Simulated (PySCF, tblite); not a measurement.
# C₃H₆OS: protonation, NMR shifts, electronic excitations, part 2 of 3

tblite 0.8.0 and PySCF 2.14.0. Atoms count from 0.

## 12. Geometry optimisation with GFN2-xTB

This step treats C3H7OS+, `C[OH+]C(C)=S`.

Job settings and geometry (Å):

```
{"job": {"kind": "relax", "xc": "GFN2-xTB", "basis": "xTB"}, "charge": 1, "multiplicity": 1}
C      1.815200     0.322100    -0.281100
O      0.387500     0.427900    -0.469900
C     -0.380100    -0.307400     0.335800
C     -1.830800    -0.051600    -0.055400
S      0.112300    -1.310300     1.527100
H      2.228700     0.984400    -1.043300
H      2.087800     0.656200     0.725500
H      2.150600    -0.700800    -0.406500
H     -2.486600    -0.606300     0.648000
H     -2.010700    -0.414000    -1.061700
H     -2.053300     1.009200    -0.022200
H      0.064300     0.972600    -1.195700
```

Output:

```text
step      E/eV     max force
  0    -456.52853    4.066
  1    -456.77128    1.332
  2    -456.82001    0.611
  3    -456.84963    0.463
  4    -456.86854    0.469
  5    -456.88664    0.365
  6    -456.89795    0.246
  7    -456.90569    0.193
  8    -456.91098    0.199
  9    -456.91554    0.217
 10    -456.92083    0.239
 11    -456.92795    0.274
 12    -456.93739    0.404
 13    -456.95044    0.429
 14    -456.97103    0.382
 15    -456.98135    0.351
 16    -456.98795    0.245
 17    -456.99216    0.319
 18    -456.99634    0.179
 19    -457.00155    0.147
 20    -457.00321    0.154
 21    -457.00537    0.124
 22    -457.00672    0.120
 23    -457.00824    0.105
 24    -457.00912    0.095
 25    -457.00983    0.071
 26    -457.01045    0.071
 27    -457.01093    0.062
 28    -457.01119    0.046
 29    -457.01136    0.040
 30    -457.01155    0.044
 31    -457.01177    0.061
 32    -457.01203    0.065
 33    -457.01237    0.059
 34    -457.01286    0.067
 35    -457.01349    0.078
 36    -457.01422    0.078
 37    -457.01491    0.063
 38    -457.01551    0.078
 39    -457.01615    0.086
 40    -457.01690    0.076
 41    -457.01761    0.079
 42    -457.01814    0.065
 43    -457.01851    0.080
 44    -457.01881    0.069
 45    -457.01903    0.048
 46    -457.01916    0.025
 47    -457.01923    0.021
 48    -457.01928    0.032
 49    -457.01934    0.030
 50    -457.01940    0.014
 51    -457.01942    0.014
 52    -457.01944    0.015
 53    -457.01946    0.017
 54    -457.01949    0.013
 55    -457.01950    0.009
```

Relaxation path: (not every step is listed)

```tsv
step	energy from step 0 (eV)	largest force (eV/Å)
0	0.0000	4.0663
1	-0.2428	1.3316
2	-0.2915	0.6112
3	-0.3211	0.4626
4	-0.3400	0.4688
5	-0.3581	0.3649
6	-0.3694	0.2459
7	-0.3772	0.1928
8	-0.3825	0.1990
12	-0.4089	0.4041
16	-0.4594	0.2452
20	-0.4747	0.1542
24	-0.4806	0.0955
28	-0.4827	0.0462
32	-0.4835	0.0645
36	-0.4857	0.0775
40	-0.4884	0.0758
44	-0.4903	0.0690
48	-0.4907	0.0319
50	-0.4909	0.0143
51	-0.4909	0.0140
52	-0.4909	0.0146
53	-0.4909	0.0172
54	-0.4910	0.0132
55	-0.4910	0.0095
```

Distances of close pairs at the start and the end, largest changes first:

```tsv
bond	before (Å)	after (Å)	change (Å)
O1–C2	1.334	1.548	+0.214
C2–C3	1.524	1.463	-0.061
C2–S4	1.633	1.580	-0.053
C3–H8	1.110	1.088	-0.022
O1–H11	0.963	0.979	+0.016
C3–H9	1.085	1.092	+0.008
C3–H10	1.084	1.092	+0.008
C0–H7	1.084	1.090	+0.007
```

The final coordinates are the input of the step that follows.

## 13. Vibrational analysis with GFN2-xTB

Job settings and geometry (Å):

```
{"job": {"kind": "ir", "xc": "GFN2-xTB", "basis": "xTB"}, "charge": 1, "multiplicity": 1}
C      1.858699     0.384640    -0.284532
O      0.434446     0.585202    -0.426346
C     -0.509543    -0.327037     0.393546
C     -1.887787    -0.054691    -0.014042
S      0.146409    -1.275647     1.473324
H      2.358083     1.117201    -0.915482
H      2.118809     0.567774     0.756915
H      2.152914    -0.627853    -0.562808
H     -2.566736    -0.586712     0.649112
H     -2.084993    -0.386958    -1.035822
H     -2.112850     1.012538     0.038076
H      0.177584     0.573384    -1.371315
```

Output:

```text
mode    cm-1     km/mol
  1      81.3      8.76
  2     105.1      0.87
  3     159.5      0.69
  4     224.2      4.23
  5     327.0      9.14
  6     347.5    277.67
  7     400.0     16.20
  8     435.6      8.55
  9     672.3    107.73
 10     817.6     33.46
 11     955.8     33.36
 12     977.9     31.13
 13    1024.4    112.07
 14    1044.4      6.28
 15    1094.9      1.64
 16    1191.5     41.87
 17    1358.8    149.08
 18    1367.8     66.25
 19    1384.5     32.27
 20    1406.7     16.74
 21    1409.1     46.64
 22    1421.5     50.18
 23    1433.4     32.90
 24    2978.1      3.14
 25    2997.4     10.28
 26    3027.3      0.73
 27    3054.3      4.26
 28    3054.8     16.68
 29    3058.1      2.09
 30    3246.7     95.01
ZPE 245.579  H(298)-E 267.114  G(298)-E 164.452 kJ/mol  S 344.33 J/(mol K)
```

The strongest bands and the atoms that carry them (share of the mass-weighted mode):

```tsv
cm⁻¹	km/mol	atoms
348	277.7	C2 43 %, O1 38 %
672	107.7	H11 73 %, O1 14 %
1024	112.1	H11 27 %, H8 15 %, H6 12 %
1359	149.1	C2 50 %, H10 10 %
1368	66.2	H10 39 %, H9 36 %, C3 14 %, H8 10 %
1409	46.6	H5 45 %, H7 28 %, H6 18 %
1422	50.2	H8 23 %, H9 22 %, H10 19 %, C2 15 %
3247	95.0	H11 94 %
```

## 14. Relaxing the molecule at PBE0-D3(BJ)/def2-SVP

This step treats C₃H₇OS+, `C[OH+]C(C)=S`.

The job, as its differences from that of step 13:

```diff
@@ -1,2 +1,2 @@
-{"job": {"kind": "ir", "xc": "GFN2-xTB", "basis": "xTB"}, "charge": 1, "multiplicity": 1}
+{"job": {"xc": "PBE0", "basis": "def2-SVP", "d3": "d3bj", "grid": 1, "kind": "geom"}, "charge": 1, "multiplicity": 1}
 C      1.858699     0.384640    -0.284532
```

Output:

```text
step   0  E = -590.99508415  max force = 0.014474
step   1  E = -590.99758748  max force = 0.006869
step   2  E = -590.99768709  max force = 0.005392
step   3  E = -590.99790670  max force = 0.001159
step   4  E = -590.99791101  max force = 0.002073
step   5  E = -590.99794686  max force = 0.000397
step   6  E = -590.99795000  max force = 0.000176
optimisation converged
```

Wall time 28 s (1 thread of Arm Neoverse V1, shared host).

The steps of the relaxation:

```tsv
step	energy from step 0 (eV)	largest force component (eV/Å)
0	0.0000	0.7443
1	-0.0681	0.3532
2	-0.0708	0.2773
3	-0.0768	0.0596
4	-0.0769	0.1066
5	-0.0779	0.0204
6	-0.0780	0.0091
```

Close pairs (by a distance rule), those that changed most:

```tsv
bond	before (Å)	after (Å)	change (Å)
O1–C2	1.548	1.516	-0.032
C0–O1	1.445	1.468	+0.023
C2–C3	1.463	1.476	+0.013
C3–H9	1.092	1.104	+0.012
C3–H10	1.092	1.104	+0.012
C3–H8	1.088	1.096	+0.008
C0–H5	1.088	1.096	+0.007
C0–H7	1.090	1.097	+0.006
```

The end geometry stands in the next job.

```tsv
at the end point	value
point group (found at 0.08 Å tolerance)	C1
rotational constants (GHz, main isotopes)	4.788, 3.568, 2.104
```

## 15. Harmonic vibrations (C3H7OS+, C[OH+]C(C)=S): PBE0-D3(BJ)/def2-SVP

Job settings and geometry (Å):

```
{"job": {"xc": "PBE0", "basis": "def2-SVP", "d3": "d3bj", "grid": 2, "kind": "hessian"}, "charge": 1, "multiplicity": 1}
C      1.904566     0.310670    -0.332128
O      0.446146     0.458724    -0.411985
C     -0.519633    -0.307283     0.470059
C     -1.882288    -0.023085    -0.020661
S      0.078843    -1.149000     1.661969
H      2.311524     1.098803    -0.975090
H      2.175779     0.474443     0.715255
H      2.181980    -0.695816    -0.667951
H     -2.606246    -0.563545     0.600422
H     -2.011004    -0.350323    -1.067628
H     -2.097985     1.057667     0.038907
H      0.103151     0.663949    -1.302247
```

Output:

```text
coarse grid: 10312 points
cycle   1  E = -590.8583637669  dE =  8.039e-01  |g| = 4.814e-01  |ddm| = 3.395e+00
cycle   2  E = -590.6381595365  dE =  2.202e-01  |g| = 1.038e+00  |ddm| = 1.691e+00
cycle   3  E = -590.9244249439  dE = -2.863e-01  |g| = 1.332e-01  |ddm| = 1.189e+00
cycle   4  E = -590.9275182210  dE = -3.093e-03  |g| = 5.886e-02  |ddm| = 1.458e-01
cycle   5  E = -590.9282384703  dE = -7.202e-04  |g| = 1.476e-02  |ddm| = 5.669e-02
cycle   6  E = -590.9282843352  dE = -4.586e-05  |g| = 3.413e-03  |ddm| = 1.432e-02
cycle   7  E = -590.9282872666  dE = -2.931e-06  |g| = 5.700e-04  |ddm| = 3.529e-03
final grid: 94184 points
cycle   8  E = -590.9979451519  dE = -1.222e-05  |g| = 1.181e-02  |ddm| = 2.493e-02
cycle   9  E = -590.9978857660  dE =  5.939e-05  |g| = 1.925e-02  |ddm| = 2.695e-02
cycle  10  E = -590.9979748120  dE = -8.905e-05  |g| = 3.400e-03  |ddm| = 2.025e-02
cycle  11  E = -590.9979777528  dE = -2.941e-06  |g| = 4.837e-04  |ddm| = 3.619e-03
cycle  12  E = -590.9979778008  dE = -4.795e-08  |g| = 1.061e-04  |ddm| = 4.651e-04
cycle  13  E = -590.9979778034  dE = -2.686e-09  |g| = 1.961e-05  |ddm| = 1.400e-04
cycle  14  E = -590.9979778036  dE = -1.407e-10  |g| = 3.194e-06  |ddm| = 4.093e-05
cycle  15  E = -590.9979778036  dE =  2.728e-12  |g| = 1.099e-06  |ddm| = 4.577e-06
converged SCF energy = -590.9979778036

mode    cm-1
  1      82.5
  2     126.8
  3     134.1
  4     245.5
  5     337.2
  6     363.7
  7     467.3
  8     497.8
  9     558.2
 10     829.2
 11     918.2
 12     999.5
 13    1067.8
 14    1127.8
 15    1160.0
 16    1321.8
 17    1373.7
 18    1417.9
 19    1427.9
 20    1432.2
 21    1448.5
 22    1470.5
 23    1486.9
 24    3044.4
 25    3106.1
 26    3132.7
 27    3209.9
 28    3245.5
 29    3259.0
 30    3717.2
ZPE 257.255  H(298)-E 278.415  G(298)-E 176.355 kJ/mol  S 342.31 J/(mol K)
```

Run time: 2.8 min. Hardware: 1 thread of Arm Neoverse V1, shared host; peak memory 1.6 GiB.

Zero-point energy 257.25 kJ/mol (xTB gave 245.58).

## 16. Single point (C3H7OS+, C[OH+]C(C)=S): wB97X-D3(BJ)/def2-TZVP

Geometry: PBE0-D3(BJ)/def2-SVP.

The job, as its differences from that of step 15:

```diff
@@ -1,2 +1,2 @@
-{"job": {"xc": "PBE0", "basis": "def2-SVP", "d3": "d3bj", "grid": 2, "kind": "hessian"}, "charge": 1, "multiplicity": 1}
+{"job": {"kind": "sp", "xc": "wB97X", "basis": "def2-TZVP", "d3": "d3bj", "grid": 2}, "charge": 1, "multiplicity": 1}
 C      1.904566     0.310670    -0.332128
```

Output:

```text
coarse grid: 10312 points
cycle   1  E = -591.6623900449  dE =  1.028e+00  |g| = 6.499e-01  |ddm| = 2.410e+00
cycle   2  E = -591.6099684140  dE =  5.242e-02  |g| = 9.001e-01  |ddm| = 1.086e+00
cycle   3  E = -591.7958662242  dE = -1.859e-01  |g| = 8.405e-02  |ddm| = 5.407e-01
cycle   4  E = -591.7972013093  dE = -1.335e-03  |g| = 4.780e-02  |ddm| = 8.872e-02
cycle   5  E = -591.7977367292  dE = -5.354e-04  |g| = 1.584e-02  |ddm| = 4.493e-02
cycle   6  E = -591.7978294270  dE = -9.270e-05  |g| = 5.326e-03  |ddm| = 1.799e-02
cycle   7  E = -591.7978593363  dE = -2.991e-05  |g| = 2.604e-03  |ddm| = 1.496e-02
cycle   8  E = -591.7978647859  dE = -5.450e-06  |g| = 6.700e-04  |ddm| = 7.193e-03
final grid: 94184 points
cycle   9  E = -591.7947565072  dE = -4.617e-05  |g| = 5.599e-03  |ddm| = 3.048e-02
cycle  10  E = -591.7947567118  dE = -2.046e-07  |g| = 5.673e-03  |ddm| = 5.599e-03
cycle  11  E = -591.7947621928  dE = -5.481e-06  |g| = 4.280e-04  |ddm| = 2.666e-03
cycle  12  E = -591.7947622376  dE = -4.485e-08  |g| = 2.024e-04  |ddm| = 4.490e-04
cycle  13  E = -591.7947622492  dE = -1.161e-08  |g| = 4.054e-05  |ddm| = 1.776e-04
cycle  14  E = -591.7947622503  dE = -1.037e-09  |g| = 3.631e-05  |ddm| = 7.230e-05
converged SCF energy = -591.7947622503
```

Wall time 10 s (1 thread of Arm Neoverse V1, shared host); peak memory 0.7 GiB.

## 17. Protonation: wB97X-D3(BJ)/def2-TZVP

This step combines the energies above: geometries from PBE0-D3(BJ)/def2-SVP, zero-point and thermal terms from PBE0-D3(BJ)/def2-SVP.

Job settings and geometry (Å):

```
{"job": {"kind": "pa", "geom": {"xc": "PBE0", "basis": "def2-SVP", "d3": "d3bj", "grid": 1}, "hess": 1, "level": {"xc": "wB97X", "basis": "def2-TZVP", "d3": "d3bj"}}, "charge": 0, "multiplicity": 1}
C      1.798997     0.328184    -0.275794
O      0.398219     0.419213    -0.446860
C     -0.397585    -0.299803     0.332566
C     -1.828281    -0.066182    -0.034766
S      0.115554    -1.306467     1.515771
H      2.239686     0.986082    -1.034541
H      2.087328     0.650358     0.736517
H      2.139194    -0.709794    -0.411501
H     -2.495575    -0.599483     0.649238
H     -2.001331    -0.411319    -1.067050
H     -2.046360     1.013154    -0.015352
```

Output (the driver's rows laid out field by field):

```text
protonation site by site, wB97X-D3(BJ)/def2-TZVP // PBE0-D3(BJ)/def2-SVP

row 1
  formula                 C3H7OS
  charge                  1
  multiplicity            1
  smiles                  COC(C)=[SH+]
  kept                    yes
  pieces                  1
  point_group             C1
  atom                    4
  element                 S
  electronic              886.52
  enthalpy                867.11
  free_energy             837.53
  share_gas               1.0

row 2
  formula                 C3H7OS
  charge                  1
  multiplicity            1
  smiles                  C[OH+]C(C)=S
  kept                    yes
  pieces                  1
  point_group             C1
  atom                    1
  element                 O
  electronic              754.34
  enthalpy                731.45
  free_energy             703.63
  share_gas               3.481e-24
```

It took 9.4 min on 1 thread of Arm Neoverse V1, shared host; peak memory 0.7 GiB.

Energy given off on adding a proton (kJ/mol, gas phase, 298 K for the thermal columns):

```tsv
site	product	electronic	enthalpy	free energy
S4	COC(C)=[SH+]	886.5	867.1	837.5
O1	C[OH+]C(C)=S	754.3	731.5	703.6
```

## 18. NMR shifts: GIAO PBE0/pcSseg-1

The job, as its differences from that of step 17:

```diff
@@ -1,2 +1,2 @@
-{"job": {"kind": "pa", "geom": {"xc": "PBE0", "basis": "def2-SVP", "d3": "d3bj", "grid": 1}, "hess": 1, "level": {"xc": "wB97X", "basis": "def2-TZVP", "d3": "d3bj"}}, "charge": 0, "multiplicity": 1}
+{"job": {"kind": "nmr", "xc": "PBE0", "basis": "pcSseg-1", "pop": false}, "charge": 0, "multiplicity": 1}
 C      1.798997     0.328184    -0.275794
```

With the program's defaults for keys left out, this is: GIAO PBE0/pcSseg-1 NMR shielding, non-relativistic, gas phase.

Output:

```text
coarse grid: 9688 points
cycle   1  E = -590.8282668149  dE =  5.804e-01  |g| = 5.184e-01  |ddm| = 2.897e+00
cycle   2  E = -590.7588120388  dE =  6.945e-02  |g| = 7.863e-01  |ddm| = 1.002e+00
cycle   3  E = -590.8861051070  dE = -1.273e-01  |g| = 1.109e-01  |ddm| = 6.446e-01
cycle   4  E = -590.8885703250  dE = -2.465e-03  |g| = 5.370e-02  |ddm| = 1.508e-01
cycle   5  E = -590.8892245963  dE = -6.543e-04  |g| = 2.010e-02  |ddm| = 6.494e-02
cycle   6  E = -590.8893113487  dE = -8.675e-05  |g| = 2.649e-03  |ddm| = 1.892e-02
cycle   7  E = -590.8893127051  dE = -1.356e-06  |g| = 9.925e-04  |ddm| = 2.554e-03
final grid: 88816 points
cycle   8  E = -590.9320821435  dE = -1.543e-05  |g| = 1.132e-02  |ddm| = 2.386e-02
cycle   9  E = -590.9320497176  dE =  3.243e-05  |g| = 1.689e-02  |ddm| = 1.855e-02
cycle  10  E = -590.9321069867  dE = -5.727e-05  |g| = 1.722e-03  |ddm| = 1.219e-02
cycle  11  E = -590.9321076857  dE = -6.989e-07  |g| = 2.853e-04  |ddm| = 1.559e-03
cycle  12  E = -590.9321076963  dE = -1.067e-08  |g| = 1.567e-04  |ddm| = 3.487e-04
cycle  13  E = -590.9321077025  dE = -6.156e-09  |g| = 2.880e-05  |ddm| = 1.985e-04
cycle  14  E = -590.9321077028  dE = -2.477e-10  |g| = 2.962e-06  |ddm| = 4.131e-05
converged SCF energy = -590.9321077028

GIAO shielding tensors (ppm)
atom      isotropic    diamagn.    paramagn.     s11        s22        s33       span
  0 C      125.811     245.100    -119.289     97.914    111.260    168.258     70.343
  1 O       66.696     400.706    -334.011   -198.774    133.137    265.724    464.498
  2 C      -44.037     256.430    -300.467   -218.984      4.091     82.781    301.765
  3 C      149.508     247.973     -98.466    123.615    137.036    187.871     64.256
  4 S       60.982    1058.180    -997.199   -457.613    -17.757    658.315   1115.927
  5 H       27.273      28.467      -1.194     23.630     26.245     31.944      8.314
  6 H       27.379      28.902      -1.523     23.804     25.356     32.977      9.173
  7 H       27.341      28.938      -1.597     23.739     25.430     32.853      9.114
  8 H       28.708      28.566       0.142     24.375     29.276     32.473      8.098
  9 H       28.696      28.576       0.120     25.312     27.384     33.392      8.080
 10 H       28.750      28.763      -0.013     25.090     27.692     33.470      8.380
```

Wall time 7.5 s (1 thread of Arm Neoverse V1, shared host); peak memory 0.61 GiB.

Shifts follow as δ = σ(reference) − σ, with reference shieldings (ppm) from runs at the same level and on the same kind of geometry: $^{1}$H TMS 31.27, $^{13}$C TMS 184.4, $^{17}$O H2O 334.6, $^{33}$S CS2 496. The references are single molecules in the gas phase, so shifts against H2O, NH3, PH3, H3PO4 or CFCl3 are not on the usual liquid scales and can be off by tens of ppm. Atoms listed in one row are averaged.

```tsv
atoms	environment	σ (ppm)	δ (ppm)	δ scaled to CDCl3
C2	thiocarbonyl carbon	-44.0	228.4	217.7
C0	methyl carbon bonded to O	125.8	58.6	56.4
C3	methyl carbon	149.5	34.9	33.4
H5, H6, H7	hydrogen on a methyl carbon bonded to O	27.33	3.94	3.95
H8, H9, H10	hydrogen on a methyl carbon	28.72	2.55	2.63
O1	oxygen bound to a thiocarbonyl carbon	66.7	267.9	–
S4	thione sulfur	61	435	–
```

The scaled column applies a straight-line fit of computed shieldings to shifts measured in CDCl3, with any fitted terms for Cl, Br or S neighbours (root-mean-square error 0.21 ppm for H, 2.0 ppm for C).

## 19. Electronic excitations: TDDFT PBE0/def2-SVPD

The job, as its differences from that of step 18:

```diff
@@ -1,2 +1,2 @@
-{"job": {"kind": "nmr", "xc": "PBE0", "basis": "pcSseg-1", "pop": false}, "charge": 0, "multiplicity": 1}
+{"job": {"kind": "uv", "xc": "PBE0", "basis": "def2-SVPD", "nstates": 6, "ntriplets": 0}, "charge": 0, "multiplicity": 1}
 C      1.798997     0.328184    -0.275794
```

With the program's defaults for keys left out, this is: TDDFT PBE0/def2-SVPD, vertical, gas phase, core orbitals frozen in the response.

Output:

```text
coarse grid: 9688 points
cycle   1  E = -590.5959985591  dE =  5.370e-01  |g| = 4.927e-01  |ddm| = 4.492e+00
cycle   2  E = -590.5280406146  dE =  6.796e-02  |g| = 7.510e-01  |ddm| = 1.427e+00
cycle   3  E = -590.6507555096  dE = -1.227e-01  |g| = 1.073e-01  |ddm| = 9.776e-01
cycle   4  E = -590.6533093489  dE = -2.554e-03  |g| = 4.823e-02  |ddm| = 2.045e-01
cycle   5  E = -590.6538250017  dE = -5.157e-04  |g| = 1.953e-02  |ddm| = 7.677e-02
cycle   6  E = -590.6539125969  dE = -8.760e-05  |g| = 2.700e-03  |ddm| = 2.637e-02
cycle   7  E = -590.6539142297  dE = -1.633e-06  |g| = 7.864e-04  |ddm| = 4.466e-03
final grid: 88816 points
cycle   8  E = -590.7230076248  dE = -1.638e-05  |g| = 1.056e-02  |ddm| = 7.651e-02
cycle   9  E = -590.7229750930  dE =  3.253e-05  |g| = 1.595e-02  |ddm| = 2.858e-02
cycle  10  E = -590.7230314389  dE = -5.635e-05  |g| = 1.812e-03  |ddm| = 1.872e-02
cycle  11  E = -590.7230322554  dE = -8.165e-07  |g| = 3.376e-04  |ddm| = 2.939e-03
cycle  12  E = -590.7230322748  dE = -1.936e-08  |g| = 1.565e-04  |ddm| = 5.036e-04
cycle  13  E = -590.7230322811  dE = -6.359e-09  |g| = 2.477e-05  |ddm| = 2.572e-04
cycle  14  E = -590.7230322813  dE = -2.011e-10  |g| = 2.879e-06  |ddm| = 5.368e-05
converged SCF energy = -590.7230322813

Static polarisability (au): isotropic 64.407, principal 48.687 69.466 75.069

Singlet excitations
state   eV       nm        f      main configurations
  1   3.4413    360.3   0.00016   H->L 1.00
  2   5.7492    215.7   0.17580   H-1->L 0.91
  3   6.1110    202.9   0.06979   H->L+1 0.94
  4   6.6220    187.2   0.00998   H->L+2 0.81, H->L+3 0.18
  5   6.6484    186.5   0.00042   H-2->L 0.98
  6   6.9915    177.3   0.01102   H->L+3 0.74, H->L+2 0.16
```

It took 12 s on 1 thread of Arm Neoverse V1, shared host; peak memory 0.7 GiB.

Frontier orbitals and where they lie:

```tsv
orbital	eV	atoms
HOMO−3	-10.03	O1 28 %, C0 20 %, C3 11 %
HOMO−2	-9.78	O1 33 %, S4 31 %, C2 13 %
HOMO−1	-7.66	S4 55 %, C2 22 %, O1 17 %
HOMO	-6.58	S4 75 %, C2 10 %, C3 4 %
LUMO	-1.36	C2 37 %, S4 36 %, O1 14 %
LUMO+1	0.61	S4 24 %, C0 15 %, C3 15 %
LUMO+2	1.11	S4 30 %, C0 14 %, H5 10 %
```

With each of the 6 states as a Gaussian band of 0.4 eV half-width at 1/e, the curve within the window shown has maxima at 213 nm (ε 8,600) L/(mol cm). Beyond the last state computed it falls off for lack of states. The curve at chosen wavelengths:

| nm | ε (L/mol/cm) |
| --- | --- |
| 170 | 281 |
| 181 | 797 |
| 191 | 1852 |
| 202 | 5700 |
| 213 | 8571 |
| 223 | 6096 |
| 234 | 2035 |
| 244 | 439 |
| 255 | 52 |
| 266 | 4 |
| 276 | 0 |
| 287 | 0 |
| 298 | 0 |
| 308 | 1 |
| 319 | 2 |
| 330 | 3 |
| 340 | 5 |
| 351 | 6 |
| 362 | 6 |
| 372 | 6 |
| 383 | 5 |
| 393 | 4 |
| 404 | 3 |
| 415 | 2 |
| 425 | 1 |
| 436 | 1 |

Ground-state properties from the same run:

```tsv
property	computed
dipole moment (D)	2.38
polarisability (Å³)	9.54
HOMO–LUMO gap (eV)	5.22
−ε(HOMO) (eV)	6.58
```

[end of part 2 of 3]
